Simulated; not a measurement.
Input file for the program: R-CCSD(T)/aug-cc-pV(D+d)Z on H2S (SMILES S) with ghost functions, monomers drawn apart or pushed together. Files ending in .json are basis or fitting sets from the Basis Set Exchange.

Input:
```yaml
crystal:
  periodic: [false, false, false]
  atoms:
    - {symbol: S, position_ang: [0.63411166, -1.26095888, 3.18178226]}
    - {symbol: H, position_ang: [0.05599704, -0.45633517, 4.08938845]}
    - {symbol: H, position_ang: [-0.48474852, -1.98673925, 3.01814503]}
basis:
  gaussian:
    orbitals: aug-cc-pV_D+d_Z.json
    ghost_atoms:
      - {symbol: F, position_ang: [-0.32197108, 1.22989124, 0.10261259]}
      - {symbol: H, position_ang: [-0.03851373, 0.65189799, 0.78659770]}
magnetization: {spin_polarized: false}
correlation: {method: ccsd_t, electrons: outside_noble_gas}
scf: {lower_state_search: off}
```

Program output:

```
WARN dft: RAYON_NUM_THREADS=2 ignored (pool sized by the plan → 2); use --threads N
Functional definition: HF
these checks for a lower state are left out or cut short: stability, starts, cluster_reference, orbital_swaps, neighbouring_geometries, increment
integrals: 0.06 GiB planned
693 factors; integrals over basis functions are off by at most 9.7e-4 eV
mean field: 0.12 GiB planned
mean field evaluation 1: about -10848.6761 eV, gradient 1.1e1 eV
mean field evaluation 2: about -10848.6760 eV, gradient 1.1e1 eV
mean field evaluation 4: about -10849.2307 eV, gradient 1.3e0 eV
mean field evaluation 8: about -10849.2436 eV, gradient 4.8e-4 eV
mean field -10849.24363344 eV, -398.7023496475 hartree, gradient 1.5e-6 eV, S^2 0.000000; 0 other end points of the search recorded, 0 dependent functions left out
5 core orbitals not correlated
reference -10849.24363344 eV, -398.7023496475 hartree; 4, 4 occupied and 73, 73 virtual orbitals, 693 factors
second order -4.26914697 eV of doubles, -0.00000000 eV of singles
coupled cluster: 0.21 GiB planned
cycle   1  -4.75273180 eV  change   -4.8e-1 eV  update   4.9e-2
cycle   2  -4.90918823 eV  change   -1.6e-1 eV  update   1.6e-2
cycle   3  -4.91912868 eV  change   -9.9e-3 eV  update   3.8e-3
cycle   4  -4.91871313 eV  change    4.2e-4 eV  update   1.1e-3
cycle   5  -4.91833338 eV  change    3.8e-4 eV  update   2.8e-4
cycle   6  -4.91828034 eV  change    5.3e-5 eV  update   8.6e-5
cycle   7  -4.91828227 eV  change   -1.9e-6 eV  update   3.0e-5
cycle   8  -4.91828414 eV  change   -1.9e-6 eV  update   1.1e-5
cycle   9  -4.91828196 eV  change    2.2e-6 eV  update   3.5e-6
perturbative correction -0.14204901 eV, -0.0052202049 hartree
Total energy: -10854.30396441 eV, -398.8883133805 hartree
Checks for a lower state left out: stability, starts, cluster_reference, orbital_swaps, neighbouring_geometries, increment
```

The run converged.

Cost: roughly 1.9 core-seconds.
